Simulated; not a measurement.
Reaction (substitution at a C–C bond): `CC(N)C=N` + `N=C(F)S` → `N=CN=C(F)S` + `CCN`

Gas-phase electronic energies from the program, PBE0-D4/def2-TZVP geometries. CCSD(T)/CBS adds triple-zeta CCSD(T) − MP2 to the extrapolated MP2 energy (def2 sets, frozen cores). Each species was taken in one conformer, which may not be the lowest.

`CC(N)C=N`:

Cartesian coordinates in Å:
```
C 0.841 -0.903 0.596
C -0.248 -0.338 -0.297
N -1.595 -0.357 0.263
C 0.029 1.071 -0.745
N 1.109 1.668 -0.478
H 1.814 -0.870 0.105
H 0.921 -0.320 1.516
H 0.611 -1.939 0.857
H -0.296 -0.931 -1.222
H -1.597 0.098 1.169
H -1.900 -1.310 0.413
H -0.799 1.523 -1.308
H 1.110 2.609 -0.869
```

`N=C(F)S`:

Cartesian coordinates in Å:
```
N -1.196 0.107 0.377
C 0.015 -0.111 0.554
F 0.446 -0.415 1.777
S 1.423 -0.116 -0.508
H -1.428 0.330 -0.583
H 0.740 0.204 -1.617
```

`N=CN=C(F)S`:

Cartesian coordinates in Å:
```
N 1.411 0.597 1.812
C 0.947 -0.117 0.881
N -0.120 0.282 0.066
C -0.542 -0.461 -0.851
F -0.039 -1.668 -1.141
S -1.851 -0.106 -1.938
H 0.892 1.476 1.860
H 1.391 -1.096 0.694
H -2.088 1.093 -1.383
```

`CCN`:

Z-matrix (Å, degrees):
```
C
C 1 1.521
H 1 1.094 2 110.9
H 1 1.094 2 111.5 3 120.1
H 1 1.094 2 110.9 3 -119.7
N 2 1.454 1 115.8 3 59.8
H 2 1.095 1 109.6 3 -178.0
H 2 1.095 1 109.6 3 -62.3
H 6 1.013 2 110.3 1 -58.7
H 6 1.013 2 110.3 1 58.7
```

```csv
species,SCS-MP2/def2-QZVPP energy (Eh)
`CC(N)C=N`,-228.22890
`N=C(F)S`,-591.37884
`N=CN=C(F)S`,-684.66619
`CCN`,-134.93884
```

(1) Work out ΔE.

(2) What do rigid-rotor, harmonic-oscillator terms from PBE0-D4/def2-TZVP frequencies (298.15 K, 1 bar) make of the CCSD(T)/CBS value? (Estimate.)

Largest T1 diagnostic among the species: 0.014.

Results:

(1) ΔE = (-684.66619) + (-134.93884) − (-228.22890) − (-591.37884) = 0.00271 Eh = +7.1 kJ/mol. CCSD(T)/CBS gives +9.2 kJ/mol.

(2) Computed: ΔZPE = -0.6 kJ/mol, ΔH = +9.6 kJ/mol, ΔS = 5 J/(mol·K), ΔG = +8.0 kJ/mol.

In def2-TZVPP, CCSD(T) changes the Hartree–Fock value by +4.8 kJ/mol (the triples alone add −1.5 kJ/mol) and MP2 changes it by +4.1 kJ/mol. At CCSD(T), def2-SVP lies −10.4 kJ/mol from the extrapolated value and def2-TZVPP −2.1 kJ/mol.

Wall-clock times of runs on species here (6 to 13 atoms): PBE0-D4/def2-TZVPP single point (4 runs), 1.2 to 2.9 s each; CCSD(T)/def2-SVP single point (4 runs), 0.95 to 6 s each; MP2/def2-QZVPP single point (4 runs), 7 to 29 s each; PBE0-D4/def2-TZVP relaxation (4 runs), 7.5 to 34 s each; CCSD(T)/def2-TZVPP single point (4 runs), 12 s to 2.9 min each; PBE0-D4/def2-TZVP vibrational analysis (4 runs), 33 s to 2.2 min each. They ran on 2 to 4 threads of Arm Neoverse V1 or Arm Neoverse V2 (where recorded). Some hosts were shared, and the program was a development build.
